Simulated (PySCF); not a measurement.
One of the candidates below gave these computed data.

All candidates are C4H7N.

* 1H NMR: chemical shifts (computed TMS as zero) by class: 3.00 (2 H), 2.18 (2 H), 1.37 (1 H), 0.54 (2 H) ppm [GIAO PBE0/pcSseg-1]
* Couplings: largest of the computed one-bond spin–spin couplings (means over like bonds): 13C–1H +261.5, 13C–13C +196.3, 13C–1H +146.3 (×2), 13C–1H +138.2 (×2), 13C–13C +69.6, 15N–1H -67.1 (×2), 13C–13C +31.1, 15N–13C -3.3 Hz [B3LYP/pcJ-1, spin–dipole term left out for some pairs]
* Polarisability: 56.5 au [wB97X-D/def2-SVPD]
* UV, strongest line: among the 8 lowest singlet transitions: S5 at 7.63 eV (162 nm, f = 0.062) [TDDFT wB97X-D/def2-SVPD]
* 13C NMR: chemical shifts (computed TMS as zero) by class: 85.8 (1 C), 75.4 (1 C), 49.2 (1 C), 30.0 (1 C) ppm [GIAO PBE0/pcSseg-1]
* NMR, other nuclei: isotropic shieldings of nuclei other than C and H, by class: 224 (1 N) ppm [GIAO PBE0/pcSseg-1]
* Rotational structure: rotational constants A, B, C: 24.289, 2.292, 2.176 GHz [GFN2-xTB]
* Triplet: lowest triplet excitation (Tamm–Dancoff): 5.63 eV [TDA wB97X-D/def2-SVPD]

The electronic properties come from PySCF, for the isolated species, density fitting. Levels stand in brackets. Isolated species at its GFN2-xTB geometry (one conformer only). NMR values are class means; diastereotopic atoms form classes of their own.

Question: Which candidate is it?
A. `C#CCCN`
B. `C=C1C[C@@H]1N`
C. `[C-]#[N+]C(C)C`
D. `CCCC#N`
E. `N[C@@H]1C=CC1`

Answer: A. It is `C#CCCN`. Numbering: `[CH:1]#[C:2][CH2:3][CH2:4][NH2:5]`. Its formula, C4H7N, gives 2 degrees of unsaturation: 0 rings and 2 π bonds in the structure found. 4 carbons fall into 4 classes; from least to most shielded: alkyne carbon [C2] (85.8 ppm), terminal alkyne carbon [C1] (75.4 ppm), sp3 carbon bound to nitrogen [C4] (49.2 ppm), propargylic carbon [C3] (30.0 ppm). Hydrogen classes from least to most shielded: 2 H on an sp3 carbon bound to nitrogen, C4 (3.00 ppm), 2 H on a propargylic carbon, C3 (2.18 ppm), 1 H on a terminal alkyne carbon, C1 (1.37 ppm), 2 H on a primary amine nitrogen, N5 (0.54 ppm). The other shieldings belong to: 224 ppm, primary amine nitrogen [N5]. The couplings run between: +261.5 Hz, terminal alkyne carbon [C1] and its hydrogen; +196.3 Hz, terminal alkyne carbon [C1] and alkyne carbon [C2]; +146.3 Hz, sp3 carbon bound to nitrogen [C4] and its hydrogen (with 1 like pair); +138.2 Hz, propargylic carbon [C3] and its hydrogen (with 1 like pair); +69.6 Hz, alkyne carbon [C2] and propargylic carbon [C3]; -67.1 Hz, primary amine nitrogen [N5] and its hydrogen (with 1 like pair); +31.1 Hz, propargylic carbon [C3] and sp3 carbon bound to nitrogen [C4]; -3.3 Hz, primary amine nitrogen [N5] and sp3 carbon bound to nitrogen [C4]. The optimised geometry has point group Cs and is an asymmetric top.

The others, at the same levels:
- `[C-]#[N+]C(C)C` fails: its computed lowest triplet excitation (Tamm–Dancoff) is 6.06 eV (against 5.63 eV), strongest line among the 8 lowest singlet transitions is S6 at 9.08 eV (137 nm, f = 0.082) (against S5 at 7.63 eV) and static isotropic polarisability is 53.4 au (against 56.5 au).
- `N[C@@H]1C=CC1` fails: its computed 13C shifts are 149.8 (1 C), 145.5 (1 C), 59.0 (1 C), 47.4 (1 C) ppm, 1H shifts are 6.38 (1 H), 6.37 (1 H), 4.00 (1 H), 2.89 (1 H), 1.83 (1 H), 0.84 (2 H) ppm and rotational constant A is 10.683 GHz (against 24.289 GHz).
- `CCCC#N` fails: its computed 13C shifts are 124.0 (1 C), 24.2 (1 C), 19.7 (1 C), 15.4 (1 C) ppm, 1H shifts are 2.24 (2 H), 1.61 (2 H), 1.24 (3 H) ppm and rotational constant A is 10.244 GHz (against 24.289 GHz).
- `C=C1C[C@@H]1N` fails: its computed 13C shifts are 145.5 (1 C), 110.6 (1 C), 31.1 (1 C), 16.3 (1 C) ppm, 1H shifts are 5.95 (1 H), 5.83 (1 H), 3.11 (1 H), 1.21 (1 H), 1.20 (2 H), 1.13 (1 H) ppm and rotational constant A is 9.750 GHz (against 24.289 GHz).

Each candidate is one conformer, not necessarily the lowest. Dipoles, sizes and rotational constants follow the conformer. The torsions of the flexible species, by atom-mapped SMILES:
- `[CH:1]#[C:2][CH2:3][CH2:4][NH2:5]`: C2–C3–C4–N5 180°, H–N5–C4–C3 -60°, H–N5–C4–C3 60°
- `[NH2:1][C@@H:2]1[CH:3]=[CH:4][CH2:5]1`: H–N1–C2–C3 49°, H–N1–C2–C3 169°
- `[CH3:1][CH2:2][CH2:3][C:4]#[N:5]`: C1–C2–C3–C4 -64°
- `[CH2:1]=[C:2]1[CH2:3][C@@H:4]1[NH2:5]`: H–N5–C4–C3 -148°, H–N5–C4–C3 92°

Timing: 8 timed runs behind this (inputs of 12 atoms) took 8.3 to 23 s of wall time each (median 14 s), on one thread (processor not recorded). Of these: PBE0/pcSseg-1 NMR shielding (4 runs), 8.3 to 12 s each; TDDFT wB97X-D/def2-SVPD (2 runs), 15 to 16 s each; B3LYP/pcJ-1 indirect spin-spin coupling, 23 s. Each time covers all that its run computed.
